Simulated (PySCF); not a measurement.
The isolated species `O=C1CC(Cl)C1` is ionised with synchrotron light (hν = 900.0 eV). Calculated photoelectron kinetic energies of its computed core levels, recoil neglected:

| line | kinetic energy (eV) |
| --- | --- |
| 1 | 693.82 |
| 2 | 692.16 |
| 3 | 608.68 |
| 4 | 607.30 |
| 5 | 606.22 |
| 6 | 361.73 |

The calculation used delta-SCF UKS SCAN, pcX-2 on the ionised atom, pcseg-1 elsewhere, spin-free X2C in PySCF.

Question: Which element, shell and site does each line come from? Numbering: `[O:1]=[C:2]1[CH2:3][CH:4]([Cl:5])[CH2:6]1`.

Answer: Against the vacuum level, binding energy = hν − kinetic energy.

```
line  binding energy (eV)     level  atoms                    environment
   1               206.18  Cl 2p3/2    Cl5                 alkyl chlorine
   2               207.84  Cl 2p1/2    Cl5                 alkyl chlorine
   3               291.32      C 1s  C3/C6  sp3 carbon next to a carbonyl
   4               292.70      C 1s     C4                sp3 C–Cl carbon
   5               293.78      C 1s     C2         ketone carbonyl carbon
   6               538.27      O 1s     O1                  ketone oxygen
```

Out of reach at this photon energy: Cl 1s (2828.8 eV).

Question: Where does line 3 move with hν = 1486.6 eV?

Answer: To 1486.6 − 291.32 = 1195.28 eV; every photoline shifts by the change in photon energy, +586.6 eV.

Lowest listed C 1s: C3/C6, bonded to 2 C and 2 H. Highest, 2.46 eV above it: C2, bonded to O (double bond) and 2 C.

Question: What is the C 1s shift of C2 against C4?

Answer: 293.78 − 292.70 = +1.08 eV, or +104 kJ/mol.

Other core shells, valence and Auger electrons aren't listed. The first atom of each set that the bonding makes equivalent was ionised and stands for the set. Spin–orbit coupling isn't in the SCF: each 2p doublet comes from a relaxed spin-free hole plus a matrix of the shell (mean-field spin–orbit coupling and the ground-state 2p splitting), with 2p3/2 averaged over its two sublevels. 2p1/2 minus 2p3/2 (ligand field included): Cl 1.65 eV. Isolated species at its GFN2-xTB geometry, gas phase.

Cost: the PySCF run behind this (11 atoms in its input) took 44 s of wall time on one thread (processor not recorded).
